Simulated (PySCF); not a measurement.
Molecule: `InChI=1S/FH5Si2/c1-3-2/h3H2,2H3`.

Molfile (atoms numbered from 1):
```
FH5Si2
     RDKit          3D

  8  7  0  0  0  0  0  0  0  0999 V2000
    1.8748    0.2089    1.3190 F   0  0  0  0  0  0  0  0  0  0  0  0
    1.2134   -0.0082   -0.1580 Si  0  0  0  0  0  4  0  0  0  0  0  0
   -1.1162    0.1077    0.0536 Si  0  0  0  0  0  4  0  0  0  0  0  0
    1.6506   -1.3397   -0.6728 H   0  0  0  0  0  0  0  0  0  0  0  0
    1.7343    1.0600   -1.0617 H   0  0  0  0  0  0  0  0  0  0  0  0
   -1.5207    1.4450    0.5828 H   0  0  0  0  0  0  0  0  0  0  0  0
   -1.6030   -0.9576    0.9811 H   0  0  0  0  0  0  0  0  0  0  0  0
   -1.7359   -0.0941   -1.2934 H   0  0  0  0  0  0  0  0  0  0  0  0
  1  2  1  0
  2  3  1  0
  2  4  1  0
  2  5  1  0
  3  6  1  0
  3  7  1  0
  3  8  1  0
M  END
```

Spin–spin couplings on one PBE0-D3(BJ)/def2-SVP geometry, PySCF 2.14, gas phase, non-relativistic, equivalent pairs averaged; isotopes $^{19}$F, $^{29}$Si, $^{1}$H; functional B3LYP.

Q: How do the couplings (Hz) change with the basis set? Times are CPU seconds on shared hosts with different chips, so compare them loosely. Far from the basis limit: 6-31G*, pcJ-0, def2-TZVP, cc-pVTZ.

A: 
```
    basis set  functions  $^{1}J$(F1,Si2)  $^{1}J$(Si2,H4)  $^{1}J$(Si3,H6)  $^{1}J$(Si2,Si3)  $^{2}J$(F1,H4)  $^{2}J$(F1,Si3)  $^{2}J$(Si3,H4)  core-s
       6-31G*         60            269.4           -190.7           -180.7              83.4            35.4            -22.7            -15.2     5.2
        pcJ-0         62            712.4           -221.4           -210.6              67.8            13.5             -1.0            -16.0     4.4
    def2-TZVP        135            379.9           -182.1           -165.0              77.4            33.4            -15.5            -16.1      14
        pcJ-1        139            419.7           -233.7           -212.4              90.9            38.8            -20.2            -19.7      12
      cc-pVTZ        168            354.2           -169.9           -153.8              74.6            30.1            -12.2            -16.4      19
        pcJ-2        279            412.2           -234.4           -211.8              87.5            40.2            -19.0            -19.5      38
aug-cc-pVTZ-J        282            409.2           -232.8           -209.2              82.4            40.4            -18.6            -19.4      38
```

The Fermi-contact term samples the wavefunction at the nucleus, which is why sets with added tight s functions (names with J) are made for couplings.

Hardware used for the timed runs behind this: one thread of Arm Neoverse V1 or Arm Neoverse V2 (where recorded). Some machines were shared with other jobs.
